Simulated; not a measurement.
Isomers of C₃H₅FO, relaxed with PBE0-D4/def2-TZVP; electronic energies, one conformer each and not always the lowest. Functionals use def2-TZVPP; CBS adds triple-zeta CCSD(T) − MP2 to the MP2 limit of def2-TZVPP and def2-QZVPP.

Task: Order them by energy at frozen-core CCSD(T)/CBS, lowest first. (Estimate.)
A. `C[C@@H]1O[C@H]1F`
B. `FC1COC1`
C. `CC1(F)CO1`
D. `CO/C=C/F`
E. `C/C(F)=C\O`

Result: E (0.0 kcal/mol), C (4.0 kcal/mol), A (5.8 kcal/mol), B (13.0 kcal/mol), D (14.5 kcal/mol).

Task: How do MP2/CBS(def2), PBE0-D4, PBE-D4, B3LYP place them (kcal/mol, against `C/C(F)=C\O`)? (Best estimate.)

Result: the program gave:
```tsv
isomer	MP2/CBS(def2)	PBE0-D4	PBE-D4	B3LYP
`FC1COC1`	13.1	11.8	14.0	15.3
`CO/C=C/F`	15.5	14.8	14.5	13.3
`C[C@@H]1O[C@H]1F`	4.3	3.9	4.8	7.4
`CC1(F)CO1`	2.4	2.3	3.5	6.0
```

B3LYP here is the variant with VWN-RPA as its local correlation; programs differ in this.

Wall-clock times of runs on species here: PBE0-D4/def2-TZVP vibrational analysis (2 runs), 97 to 98 s each. They ran on 4 threads of Arm Neoverse V1. Shared hosts; development build.
